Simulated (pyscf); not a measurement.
**Four-centre exchange: H₂B–NH₂ (SMILES BN) + HF (SMILES F) -> H₂B–NH₂ (SMILES BN) + HF (SMILES F)**

Gas phase, singlet surface, charge 0. Bonds broken: N2–H8, H5–F7. Bonds formed: N2–H5, F7–H8. Structures and frequencies: ωB97X-D3(BJ)/def2-SVP in PySCF. MP2 and CC: frozen core, UHF for open shells. ΔMP2 is the change of the MP2 total energy from the triple- to the quadruple-zeta basis.

Transition state (Å):

```xyz
8

B     -0.1040     0.8691    -0.0516
N      0.0709    -0.3977     0.5996
H      0.7811     1.6891    -0.0332
H     -1.1550     1.0688    -0.6047
H     -0.4923    -1.2954     0.0668
H      0.9419    -0.6133     1.0788
F     -1.6615    -1.7790     0.4799
H     -0.9263    -0.8371     1.0671
```

One imaginary mode, 2018i cm⁻¹; descent along it reached the two sides named, in the forms told below.

| bond | change | reactant side (Å) | saddle | product side |
|---|---|---|---|---|
| N2–H8 | breaks | 1.015 | 1.186 | 1.930 |
| H5–F7 | breaks | 0.934 | 1.331 | 3.2 |
| N2–H5 | forms | 1.929 | 1.186 | 1.015 |
| F7–H8 | forms | 3.2 | 1.331 | 0.934 |

Electronic energies relative to the separated reactants (kJ/mol):

```tsv
level	barrier	reaction energy	reverse barrier
ωB97X-D3(BJ)/def2-TZVP	178.6	0.0	178.6
PBE/def2-TZVP	148.3	0.0	148.3
r²SCAN/def2-TZVP	160.8	0.0	160.8
B3LYP-D3(BJ)/def2-TZVP	172.2	0.0	172.2
PBE0-D3(BJ)/def2-TZVP	166.8	0.0	166.8
M06-2X/def2-TZVP	179.0	0.0	179.0
ωB97M-D3(BJ)/def2-TZVP	177.9	0.0	177.9
HF/def2-TZVP	249.3	0.0	249.3
MP2/def2-QZVPP	185.6	0.0	185.6
CCSD/def2-TZVPP	205.2	0.0	205.2
CCSD(T)/def2-TZVPP	194.5	0.0	194.5
CCSD(T)/def2-TZVPP + ΔMP2(QZVPP)	193.8	0.0	193.8
```

With CCSD(T)/def2-TZVPP + ΔMP2(QZVPP) energies and thermal terms (ideal gas, 1 atm, RRHO with modes under 100 cm⁻¹ raised to 100, one conformer, R ln 2 for rigid chiral ones), in kJ/mol:

| T (K) | ΔH‡ | ΔG‡ | ΔH | ΔG |
|---|---|---|---|---|
| 298 | 183.9 | 221.8 | 0.0 | 0.0 |
| 600 | 181.8 | 261.3 | 0.0 | 0.0 |
| 900 | 182.5 | 301.0 | 0.0 | 0.0 |
| 1200 | 184.5 | 340.2 | 0.0 | 0.0 |

On the reactant side the descent ends in a complex, 19.6 kJ/mol under the separated species and 198.3 kJ/mol under the saddle at ωB97X-D3(BJ)/def2-TZVP. On the product side the descent ends in a complex, 19.6 kJ/mol under the separated species and 198.3 kJ/mol under the saddle at ωB97X-D3(BJ)/def2-TZVP. The same reactants have a lower exit, to H₂B–F + NH₃ (barrier +38.3 kJ/mol at ωB97M-D3(BJ), against +177.9 kJ/mol here). One saddle was located; it need not be the lowest between these sides. The CCSD(T) − MP2 part came from the unnamed code, without density fitting, on the same reference.
